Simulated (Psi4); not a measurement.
# C6H12 (3-methyl-1-pentene): B2PLYP/6-31G(d) (density fitting for correlation, spherical functions)

What is the vertical singlet–triplet gap of C6H12 (3-methyl-1-pentene) at B2PLYP/6-31G* (density fitting for correlation, spherical functions)? 

The calculation is run with Psi4 1.11.

1 further run of the same task is left out (set aside as unsound or not needed).

## 1. Starting point

The species is C6H12 (18 atoms), meant as a singlet with charge 0. SMILES: `C=CC(C)CC`. The coordinates come from a PBE0-D4/def2-TZVP relaxation. This is one conformer, not always the lowest.

Some bond lengths: C1–C2 1.325 Å, C2–C3 1.495 Å, C3–C4 1.526 Å, C3–C5 1.531 Å, C5–C6 1.518 Å, C1–H7 1.086 Å, C1–H8 1.084 Å, C2–H9 1.091 Å, C3–H10 1.098 Å, C4–H11 1.092 Å, C4–H12 1.094 Å, C4–H13 1.093 Å, C5–H14 1.096 Å, C5–H15 1.097 Å, C6–H16 1.094 Å, C6–H17 1.092 Å. Some angles: C1–C2–C3 125.7°, C2–C3–C4 110.3°, C2–C3–C5 111.2°, C4–C3–C5 110.6°, C3–C5–C6 113.9°, C1–C2–H9 119.0°, C3–C2–H9 115.3°, C2–C1–H7 121.3°, C2–C1–H8 121.7°, C2–C3–H10 108.0°.

## 2. The energy at B2PLYP/6-31G(d) (density fitting for correlation, spherical functions)

Contents of c6h12.dat:

```
memory 2200 MB

molecule mol {
  0 1
  C     -1.315800     1.817470    -0.694280
  C     -0.840960     0.980370     0.216650
  C     -0.391010    -0.422800    -0.038270
  C     -1.240690    -1.404020     0.763640
  C      1.092980    -0.596620     0.296430
  C      2.020100     0.230750    -0.575050
  H     -1.407880     1.524930    -1.736020
  H     -1.631100     2.821870    -0.435860
  H     -0.763320     1.313470     1.252510
  H     -0.526320    -0.633760    -1.106880
  H     -2.298220    -1.313410     0.507490
  H     -1.139200    -1.216750     1.837070
  H     -0.927980    -2.434320     0.574710
  H      1.345170    -1.658490     0.200800
  H      1.246470    -0.342550     1.352600
  H      1.905100    -0.034220    -1.630080
  H      3.066080     0.070280    -0.304280
  H      1.806590     1.297830    -0.481200
  symmetry c1
}

set {
  basis 6-31G*
  puream true
  e_convergence 1e-09
  d_convergence 1e-08
  scf_type pk
  dft_radial_points 99
  dft_spherical_points 590
  num_frozen_docc 6
}

energy('b2plyp')
print_variables()
```

On the command line:

```
psi4 -i c6h12.dat -o c6h12.out -n 1
```

c6h12.out:

```text
[...]
  Running in c1 symmetry.
[...]
  Nuclear repulsion =  240.732335632275181
[...]
  Multiplicity = 1
[...]
  Nalpha       = 24
  Nbeta        = 24
[...]
    Number of basis functions: 108
[...]
   @RKS iter   1:  -234.99877267463123   -6.55554e-01   6.33485e-03 DIIS/ADIIS
[...]
   @RKS iter  11:  -235.27019739598271   -1.19940e-11   8.54017e-09 DIIS
[...]
    Orbital Energies [Eh]
    ---------------------
    Doubly Occupied:
       1A    -10.615935     2A    -10.613743     3A    -10.606612
       4A    -10.603863     5A    -10.600448     6A    -10.595475
       7A     -0.937944     8A     -0.858846     9A     -0.825653
      10A     -0.727561    11A     -0.680854    12A     -0.630862
      13A     -0.532096    14A     -0.522503    15A     -0.495658
      16A     -0.480233    17A     -0.475593    18A     -0.441021
      19A     -0.427447    20A     -0.403330    21A     -0.389605
      22A     -0.378704    23A     -0.374009    24A     -0.294303
[...]
  @RKS Final Energy:  -235.27019739598271
   => Energetics <=
    Nuclear Repulsion Energy =            240.7323356322751806
    One-Electron Energy =                -792.2094572832182848
    Two-Electron Energy =                 333.9657170793842056
    DFT Exchange-Correlation Energy =     -17.7587928244238071
    Empirical Dispersion Energy =           0.0000000000000000
    VV10 Nonlocal Energy =                  0.0000000000000000
    Total Energy =                       -235.2701973959827058
[...]
 Multipole Moments:
 ------------------------------------------------------------------------------------
     Multipole            Electronic (a.u.)      Nuclear  (a.u.)        Total (a.u.)
 ------------------------------------------------------------------------------------
 L = 1.  Multiply by 2.5417464519 to convert [e a0] to [Debye]
 Dipole X            :         -1.5993534            1.6262853            0.0269318
 Dipole Y            :          1.3719921           -1.4571433           -0.0851512
 Dipole Z            :         -0.0286257            0.0743413            0.0457156
 Magnitude           :                                                    0.1003293
[...]
```

Run time: 27 s. Hardware: 1 thread of AMD EPYC 9B45 (Zen 5), shared host; peak memory 1 GiB.

## 3. The triplet

Contents of job.json:

```json
{
 "schema_name": "qcschema_input",
 "schema_version": 1,
 "molecule": {
  "schema_name": "qcschema_molecule",
  "schema_version": 2,
  "symbols": ["C", "C", "C", "C", "C", "C", "H", "H", "H", "H", "H", "H", "H", "H", "H", "H", "H", "H"],
  "geometry": [-2.48650163, 3.43452054, -1.31199905, -1.58918408, 1.8526308, 0.40940916, -0.73890181, -0.79897621, -0.07231982, -2.34456431, -2.65321327, 1.44307046, 2.06543286, -1.1274484, 0.56017152, 3.81743574, 0.4360543, -1.08668701, -2.66050762, 2.88170006, -3.28060235, -3.08233228, 5.33256146, -0.82365603, -1.44246575, 2.48209857, 2.36690087, -0.99460065, -1.19763283, -2.09170005, -4.34300637, -2.48198519, 0.95901711, -2.152776, -2.29932426, 3.47155917, -1.75362805, -4.6001981, 1.0860445, 2.54200289, -3.13409188, 0.37945701, 2.35548692, -0.64732568, 2.55604356, 3.60011724, -0.06466643, -3.08040476, 5.79405148, 0.13280995, -0.57500587, 3.41396032, 2.45254326, -0.90933621],
  "molecular_charge": 0,
  "molecular_multiplicity": 3,
  "fix_symmetry": "c1",
  "fix_com": true,
  "fix_orientation": true
 },
 "driver": "energy",
 "model": {
  "method": "b2plyp",
  "basis": "6-31G*"
 },
 "keywords": {
  "reference": "uks",
  "puream": true,
  "e_convergence": 1e-09,
  "d_convergence": 1e-08,
  "scf_type": "pk",
  "dft_radial_points": 99,
  "dft_spherical_points": 590,
  "num_frozen_docc": 6,
  "maxiter": 100
 }
}
```

On the command line:

```
psi4 --qcschema job.json -n 1 --memory 2200MB
```

stdout:

```text
[...]
  Running in c1 symmetry.
[...]
  Nuclear repulsion =  240.732335785004068
[...]
  Multiplicity = 3
[...]
  Nalpha       = 25
  Nbeta        = 23
[...]
    Number of basis functions: 108
[...]
   @UKS iter   1:  -234.84053884388149   -4.97320e-01   6.23706e-03 DIIS/ADIIS
[...]
   @UKS iter  14:  -235.11553526639347   -8.64020e-12   6.85152e-09 DIIS
[...]
   @S^2 Observed:                2.010748815E+00
[...]
    Orbital Energies [Eh]
    ---------------------
    Alpha Occupied:
       1A    -10.613769     2A    -10.606942     3A    -10.605156
       4A    -10.600234     5A    -10.598974     6A    -10.597048
       7A     -0.951278     8A     -0.882092     9A     -0.830485
      10A     -0.730269    11A     -0.690072    12A     -0.638165
      13A     -0.536952    14A     -0.529553    15A     -0.504314
      16A     -0.481172    17A     -0.477139    18A     -0.445157
      19A     -0.430157    20A     -0.407937    21A     -0.402019
      22A     -0.382333    23A     -0.374930    24A     -0.366039
      25A     -0.140567
    Alpha Virtual:
[...]
  @UKS Final Energy:  -235.11553526639347
   => Energetics <=
    Nuclear Repulsion Energy =            240.7323357850040679
    One-Electron Energy =                -792.0259500792851668
    Two-Electron Energy =                 333.9664352772649636
    DFT Exchange-Correlation Energy =     -17.7883562493773724
    Empirical Dispersion Energy =           0.0000000000000000
    VV10 Nonlocal Energy =                  0.0000000000000000
    Total Energy =                       -235.1155352663934650
  UHF NO Occupations:
  HONO-2 :   23  A 1.9976541
  HONO-1 :   24  A 1.0000000
[...]
 Multipole Moments:
 ------------------------------------------------------------------------------------
     Multipole            Electronic (a.u.)      Nuclear  (a.u.)        Total (a.u.)
 ------------------------------------------------------------------------------------
 L = 1.  Multiply by 2.5417464519 to convert [e a0] to [Debye]
 Dipole X            :          6.3957644           -6.3813973            0.0143671
 Dipole Y            :         -5.7392839            5.7178955           -0.0213884
 Dipole Z            :          0.3084958           -0.2918115            0.0166843
 Magnitude           :                                                    0.0306960
[...]
```

The result, in JSON:

```text
{
 "driver": "energy",
 "model": {
  "method": "b2plyp",
  "basis": "6-31G*"
 },
 "success": true,
 "return_result": -235.35518205093527,
 "properties": {
  "calcinfo_nbasis": 108,
  "calcinfo_nmo": 108,
  "calcinfo_nalpha": 25,
  "calcinfo_nbeta": 23,
  "calcinfo_natom": 18,
  "nuclear_repulsion_energy": 240.73233578500407,
  "return_energy": -235.35518205093527,
  "scf_one_electron_energy": -792.0259500792852,
  "scf_two_electron_energy": 333.96643527726496,
  "scf_xc_energy": -17.788356249377372,
  "scf_dipole_moment": [0.014367113911643692, -0.021388441944230507, 0.016684341501088884],
  "scf_total_energy": -235.11553526639347,
  "scf_iterations": 14
 }
}
```

It took 51 s on 1 thread of AMD EPYC 9B45 (Zen 5), shared host; peak memory 1 GiB.

## 4. Outcome

At B2PLYP/6-31G* (density fitting for correlation, spherical functions), 6 core orbitals frozen:

| quantity | value |
| --- | --- |
| singlet: total energy | -235.52579 Eh |
| singlet: HOMO energy (SCF part's orbitals) | -8.01 eV |
| singlet: LUMO energy (SCF part's orbitals) | 2.54 eV |
| singlet: HOMO–LUMO gap (SCF part's orbitals) | 10.55 eV |
| triplet: total energy | -235.35518 Eh |
| triplet: HOMO energy (SCF part's orbitals) (highest over α and β) | -3.83 eV |
| triplet: LUMO energy (SCF part's orbitals) (lowest over α and β) | -1.60 eV |
| triplet: ⟨S²⟩ | 2.011 |
| vertical energy of the triplet above the singlet | 4.643 eV |

**Reading.** At this shape the triplet lies 4.64 eV (107 kcal/mol) above the singlet.
